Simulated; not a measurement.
# C5H9S (charge -1): ranking of conformers in Python

A script is to give a ranking of conformers; the system is C5H9S (charge -1).

Computed with an electronic-structure code, driven from Python. Level of theory: r2SCAN/6-31G*.

## Step 1: The structure

The script builds its own geometries from the SMILES CC[C@@H]1C[C@@H]1[S-].

No structure file is read: the coordinates are typed or built in the script.

## Step 2: The code

conformers_c5h9s.py reads:

```python
# -*- coding: utf-8 -*-
import dft as az
from rdkit import Chem
from rdkit.Chem import AllChem

rd = Chem.AddHs(Chem.MolFromSmiles("CC[C@@H]1C[C@@H]1[S-]"))
ids = list(AllChem.EmbedMultipleConfs(rd, numConfs=20, randomSeed=191, pruneRmsThresh=0.4))
field = [energy for _, energy in AllChem.MMFFOptimizeMoleculeConfs(rd)]
distinct = {round(e, 2): i for i, e in zip(ids, field)}
chosen = sorted(distinct.items())[:5]
found = []
for force_field, index in chosen:
    mol = az.Crystal.molecule()
    for atom, xyz in zip(rd.GetAtoms(), rd.GetConformer(index).GetPositions()):
        mol = mol.atom(atom.GetSymbol(), xyz.round(5).tolist())
    model = (
        mol.calculation()
        .basis(gaussian="6-31G*")
        .functional("r2scan")
        .charge(-1)
    )
    found.append(model.run().report["free_energy_ev"])
print("conformer   MMFF (kcal/mol)   this level (eV)")
for (force_field, index), e in zip(chosen, found):
    print(f"{index:9d} {force_field - chosen[0][0]:17.2f} {(e - min(found)):17.3f}")
```

## Step 3: The input behind the calls

The package turns the script's settings into the engine's input (first run):

```yaml
crystal:
  periodic: [false, false, false]
  atoms:
    - { symbol: C, position_ang: [1.13399, -1.11792, -1.26456] }
    - { symbol: C, position_ang: [0.71614, -0.71189, 0.14173] }
    - { symbol: C, position_ang: [-0.63263, -0.05244, 0.13742] }
    - { symbol: C, position_ang: [-0.73817, 1.44537, 0.01971] }
    - { symbol: C, position_ang: [-1.19182, 0.7617, 1.28037] }
    - { symbol: S, position_ang: [-0.22298, 1.07352, 2.75715] }
    - { symbol: H, position_ang: [1.19295, -0.24469, -1.92259] }
    - { symbol: H, position_ang: [2.11556, -1.60142, -1.24608] }
    - { symbol: H, position_ang: [0.41553, -1.8193, -1.70151] }
    - { symbol: H, position_ang: [0.67532, -1.60634, 0.77377] }
    - { symbol: H, position_ang: [1.4904, -0.05422, 0.55187] }
    - { symbol: H, position_ang: [-1.36125, -0.65739, -0.39234] }
    - { symbol: H, position_ang: [0.17277, 2.03307, 0.04068] }
    - { symbol: H, position_ang: [-1.50448, 1.85419, -0.62681] }
    - { symbol: H, position_ang: [-2.26132, 0.69778, 1.45117] }
basis:
  gaussian:
    orbitals: "6-31G*"
hamiltonian:
  xc: r2scan
total_charge: -1.0
```

## Step 4: Running it

Launch:

```console
> python conformers_c5h9s.py
```

What it wrote:

```text
conformer   MMFF (kcal/mol)   this level (eV)
        2              0.00             0.041
        0              0.23             0.000
```

Run time: 8.8 s. Hardware: 1 thread of Intel Xeon 6975P-C (Granite Rapids), shared host; peak memory 0.3 GiB.

## Step 5: Inputs of later runs

The engine's inputs for the other runs:

Run 2, against run 1:

```diff
@@ -4,15 +4,15 @@
-    - { symbol: C, position_ang: [1.13399, -1.11792, -1.26456] }
-    - { symbol: C, position_ang: [0.71614, -0.71189, 0.14173] }
-    - { symbol: C, position_ang: [-0.63263, -0.05244, 0.13742] }
-    - { symbol: C, position_ang: [-0.73817, 1.44537, 0.01971] }
-    - { symbol: C, position_ang: [-1.19182, 0.7617, 1.28037] }
-    - { symbol: S, position_ang: [-0.22298, 1.07352, 2.75715] }
-    - { symbol: H, position_ang: [1.19295, -0.24469, -1.92259] }
-    - { symbol: H, position_ang: [2.11556, -1.60142, -1.24608] }
-    - { symbol: H, position_ang: [0.41553, -1.8193, -1.70151] }
-    - { symbol: H, position_ang: [0.67532, -1.60634, 0.77377] }
-    - { symbol: H, position_ang: [1.4904, -0.05422, 0.55187] }
-    - { symbol: H, position_ang: [-1.36125, -0.65739, -0.39234] }
-    - { symbol: H, position_ang: [0.17277, 2.03307, 0.04068] }
-    - { symbol: H, position_ang: [-1.50448, 1.85419, -0.62681] }
-    - { symbol: H, position_ang: [-2.26132, 0.69778, 1.45117] }
+    - { symbol: C, position_ang: [1.98733, 0.35167, 0.02929] }
+    - { symbol: C, position_ang: [0.72397, -0.13306, 0.72376] }
+    - { symbol: C, position_ang: [-0.51114, 0.42531, 0.08045] }
+    - { symbol: C, position_ang: [-1.83483, -0.25838, 0.30178] }
+    - { symbol: C, position_ang: [-1.25165, -0.19054, -1.08342] }
+    - { symbol: S, position_ang: [-0.74154, -1.75231, -1.80314] }
+    - { symbol: H, position_ang: [2.04818, 1.44496, 0.04548] }
+    - { symbol: H, position_ang: [2.87428, -0.0465, 0.53175] }
+    - { symbol: H, position_ang: [2.01457, 0.03221, -1.017] }
+    - { symbol: H, position_ang: [0.7172, -1.22775, 0.75626] }
+    - { symbol: H, position_ang: [0.74818, 0.20255, 1.76764] }
+    - { symbol: H, position_ang: [-0.51004, 1.50984, 0.12515] }
+    - { symbol: H, position_ang: [-2.70185, 0.35757, 0.50512] }
+    - { symbol: H, position_ang: [-1.84586, -1.21018, 0.82119] }
+    - { symbol: H, position_ang: [-1.7168, 0.4946, -1.78431] }
```

Lines on the test bed's own set-up are left out of the output.

A comment line of the script is reworded here; the code is as run.

## Step 6: Run by run

One row for each of the 2 runs:

```csv
run,energy from run 2 (eV),SCF cycles,CPU time (s)
1,0.0412,19,4.3
2,0.0000,19,4
```

## Step 7: Summary of results

| quantity | value |
| --- | --- |
| runs compared | 2 |
| lowest | run 2 |
| next above it by | 0.041 eV |

What this shows: The structures are force-field minima, not relaxed at this level. Of those tried, run 2 is lowest; run 1 lies 0.041 eV above it. The conformers keep their force-field geometries. Anions want diffuse functions, which this basis lacks.
